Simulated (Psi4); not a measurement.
**TPSSh/6-311+G(d,p) run of C2H4Al− (SMILES C#[C][AlH3-])**

What is the vertical ionisation energy of C2H4Al− at TPSSh/6-311+G**? 

The results are computed with Psi4 1.11.

6 further runs of the same task are left out: 2 that didn't finish, 4 set aside as unsound or not needed.

## 1. The system as given

C2H4Al−: 7 atoms, total charge -1, spin state singlet. As SMILES, `C#[C][AlH3-]`. Geometry: a GFN2-xTB relaxation, a rough one for these elements and not checked as a minimum.

Bond lengths: C1–C2 1.212 Å, C2–Al3 2.015 Å, C1–H4 1.062 Å, Al3–H5 1.624 Å, Al3–H6 1.624 Å, Al3–H7 1.624 Å. Angles: C1–C2–Al3 179.0°, C2–C1–H4 179.4°, C2–Al3–H5 109.9°, C2–Al3–H6 109.8°, C2–Al3–H7 109.8°, H5–Al3–H6 109.1°, H5–Al3–H7 109.2°, H6–Al3–H7 109.1°.

## 2. Energy and forces at TPSSh/6-311+G(d,p)

Contents of input.dat:

```
memory 1.6 GB

molecule mol {
  -1 1
  C     -0.916000    -1.890510     0.036740
  C     -0.396540    -0.796130     0.007040
  Al     0.491510     1.012710    -0.020910
  H     -1.380740    -2.845310     0.060780
  H      0.284440     1.706620    -1.474090
  H     -0.163180     1.963600     1.120790
  H      2.080500     0.849040     0.269660
  symmetry c1
}

set basis 6-311+G**
set puream true
set e_convergence 1e-09
set d_convergence 1e-08
set scf_type pk
set dft_radial_points 99
set dft_spherical_points 590

e_tot, wfn = gradient('tpssh', return_wfn=True)
oeprop(wfn, 'WIBERG_LOWDIN_INDICES', 'MULLIKEN_CHARGES', 'MAYER_INDICES')
print_variables()
```

On the command line:

```bash
$ psi4 -i input.dat -o output.dat -n 1
```

output.dat:

```text
[...]
  Running in c1 symmetry.
[...]
  Nuclear repulsion =   74.135103438769605
[...]
  Multiplicity = 1
[...]
  Nalpha       = 15
  Nbeta        = 15
[...]
    Number of basis functions: 98
[...]
   @RKS iter   1:  -320.72356391114340   -6.24970e-01   7.81722e-03 ADIIS/DIIS
[...]
   @RKS iter  11:  -321.07535516902084   -2.55795e-12   3.67687e-09 DIIS
[...]
    Orbital Energies [Eh]
    ---------------------
    Doubly Occupied:
       1A    -55.659818     2A     -9.929098     3A     -9.920624
       4A     -3.837106     5A     -2.381374     6A     -2.380174
       7A     -2.380173     8A     -0.547421     9A     -0.361038
      10A     -0.229802    11A     -0.132724    12A     -0.106661
      13A     -0.106639    14A     -0.073199    15A     -0.073162
[...]
  @RKS Final Energy:  -321.07535516902084
   => Energetics <=
    Nuclear Repulsion Energy =             74.1351034387696046
    One-Electron Energy =                -594.9413148303954131
    Two-Electron Energy =                 227.8869539175739192
    DFT Exchange-Correlation Energy =     -28.1560976949689774
    Empirical Dispersion Energy =           0.0000000000000000
    VV10 Nonlocal Energy =                  0.0000000000000000
    Total Energy =                       -321.0753551690208383
[...]
 Multipole Moments:
 ------------------------------------------------------------------------------------
     Multipole            Electronic (a.u.)      Nuclear  (a.u.)        Total (a.u.)
 ------------------------------------------------------------------------------------
 L = 1.  Multiply by 2.5417464519 to convert [e a0] to [Debye]
 Dipole X            :         -1.1265438            0.3990810           -0.7274628
 Dipole Y            :         -2.2890830            0.7956921           -1.4933909
 Dipole Z            :          0.0280810            0.0011357            0.0292167
 Magnitude           :                                                    1.6614067
[...]
  -Total Gradient:
     Atom            X                  Y                   Z
    ------   -----------------  -----------------  -----------------
       1        0.009648034728     0.019169611363    -0.000363438071
       2       -0.011262086732    -0.022542386870     0.000316206233
       3       -0.000527740977    -0.001389900803     0.000093902727
       4        0.000808822469     0.002050547344    -0.000040273735
       5        0.001377834909     0.000475776354     0.003036906572
       6        0.002323747535    -0.000061964757    -0.002419425035
       7       -0.002367809044     0.002299455620    -0.000623686485
[...]
  Mulliken Charges: (a.u.)
   Center  Symbol    Alpha    Beta     Spin     Total
       1     C     3.34860  3.34860  0.00000 -0.69721
       2     C     2.95996  2.95996  0.00000  0.08008
       3    AL     6.24527  6.24527  0.00000  0.50946
       4     H     0.45204  0.45204  0.00000  0.09593
       5     H     0.66485  0.66485  0.00000 -0.32970
       6     H     0.66473  0.66473  0.00000 -0.32946
       7     H     0.66455  0.66455  0.00000 -0.32910
   Total alpha = 15.00000, Total beta = 15.00000, Total charge = -1.00000
  Mayer Bond Indices:
[...]
```

Run time: 68 s. Hardware: 1 thread of Intel Xeon Platinum 8375C at 2.90GHz (Ice Lake), shared host; peak memory 0.83 GiB.

## 3. Doublet neutral C2H4Al at the same level

Contents of calc.inp:

```
memory 1.6 GB

molecule {
  0 2
  C     -0.916000    -1.890510     0.036740
  C     -0.396540    -0.796130     0.007040
  Al     0.491510     1.012710    -0.020910
  H     -1.380740    -2.845310     0.060780
  H      0.284440     1.706620    -1.474090
  H     -0.163180     1.963600     1.120790
  H      2.080500     0.849040     0.269660
  symmetry c1
}

set basis 6-311+G**
set reference uks
set puream true
set e_convergence 1e-09
set d_convergence 1e-08
set scf_type pk
set dft_radial_points 99
set dft_spherical_points 590
set maxiter 200

e_tot, wfn = gradient("tpssh", return_wfn=True)
oeprop(wfn, "DIPOLE", "QUADRUPOLE", "WIBERG_LOWDIN_INDICES")
```

On the command line:

```bash
$ psi4 -i calc.inp -o calc.out -n 1
```

calc.out:

```text
[...]
  Running in c1 symmetry.
[...]
  Nuclear repulsion =   74.135103438769605
[...]
  Multiplicity = 2
[...]
  Nalpha       = 15
  Nbeta        = 14
[...]
    Number of basis functions: 98
[...]
   @UKS iter   1:  -320.59530785194676   -4.96714e-01   7.49469e-03 ADIIS/DIIS
[...]
   @UKS iter  22:  -320.91425454880471    0.00000e+00   9.30543e-09 DIIS
[...]
   @S^2 Observed:                7.606324739E-01
[...]
    Orbital Energies [Eh]
    ---------------------
    Alpha Occupied:
       1A    -55.887399     2A    -10.149565     3A    -10.132576
       4A     -4.064274     5A     -2.610120     6A     -2.607554
       7A     -2.605869     8A     -0.764506     9A     -0.556884
      10A     -0.455329    11A     -0.367781    12A     -0.331398
      13A     -0.312187    14A     -0.310814    15A     -0.285779
    Alpha Virtual:
      16A     -0.029550    17A     -0.019550    18A      0.003182
      19A      0.012814    20A      0.020351    21A      0.030988
      22A      0.032928    23A      0.067003    24A      0.070796
      25A      0.072175    26A      0.084481    27A      0.085358
[...]
  @UKS Final Energy:  -320.91425454880471
   => Energetics <=
    Nuclear Repulsion Energy =             74.1351034387696046
    One-Electron Energy =                -588.5881181784725413
    Two-Electron Energy =                 221.4460371648536636
    DFT Exchange-Correlation Energy =     -27.9072769739555007
    Empirical Dispersion Energy =           0.0000000000000000
    VV10 Nonlocal Energy =                  0.0000000000000000
    Total Energy =                       -320.9142545488047062
[...]
  -Total Gradient:
     Atom            X                  Y                   Z
    ------   -----------------  -----------------  -----------------
       1        0.015524051572     0.032108286649    -0.000463049696
       2       -0.022944470268    -0.051250025699    -0.001301743866
       3       -0.008238490211     0.025599144788     0.021394371061
       4        0.001394066728     0.003128237499    -0.000155682470
       5        0.008724338307    -0.002935809193    -0.002812737693
       6        0.003633126007    -0.007017437332    -0.007213314253
       7        0.001908284486     0.000368862366    -0.009447721646
[...]
 Multipole Moments:
 ------------------------------------------------------------------------------------
     Multipole            Electronic (a.u.)      Nuclear  (a.u.)        Total (a.u.)
 ------------------------------------------------------------------------------------
 L = 1.  Multiply by 2.5417464519 to convert [e a0] to [Debye]
 Dipole X            :         -0.9357013            0.3990810           -0.5366203
 Dipole Y            :         -1.3509799            0.7956921           -0.5552878
 Dipole Z            :          0.2933271            0.0011357            0.2944628
 Magnitude           :                                                    0.8264468
 L = 2.  Multiply by 1.3450342976 to convert [e a0^2] to [Debye ang]
 Quadrupole XX       :        -76.0632350           55.1627078          -20.9005272
 Quadrupole XY       :        -85.9622300           87.8091231            1.8468931
[...]
```

It took 3.5 min on 1 thread of Intel Xeon Platinum 8375C at 2.90GHz (Ice Lake), shared host; peak memory 0.83 GiB.

## 4. Summary of results

At TPSSh/6-311+G**:

```
                                                              quantity          value
                                         singlet C2H4Al−: total energy  -321.07536 Eh
                                          singlet C2H4Al−: HOMO energy       -1.99 eV
                                          singlet C2H4Al−: LUMO energy        3.32 eV
singlet C2H4Al−: HOMO–LUMO gap (to an unbound level, set by the basis)        5.31 eV
                             singlet C2H4Al−: largest force on an atom     1.296 eV/Å
                                  doublet neutral C2H4Al: total energy  -320.91425 Eh
                                 doublet neutral C2H4Al: dipole moment         2.10 D
            doublet neutral C2H4Al: HOMO energy (highest over α and β)       -7.26 eV
             doublet neutral C2H4Al: LUMO energy (lowest over α and β)       -6.77 eV
                                          doublet neutral C2H4Al: ⟨S²⟩          0.761
                      doublet neutral C2H4Al: largest force on an atom     2.888 eV/Å
                   vertical detachment energy (to the doublet neutral)       4.384 eV
```

In words: Removing an electron at fixed nuclei costs 4.38 eV (423 kJ/mol). The largest force (singlet C2H4Al−) is 1.30 eV/Å: the shape isn't a stationary point for this species at this level. The negative HOMO energy of the first species, 1.99 eV, lies 2.39 eV below that difference.
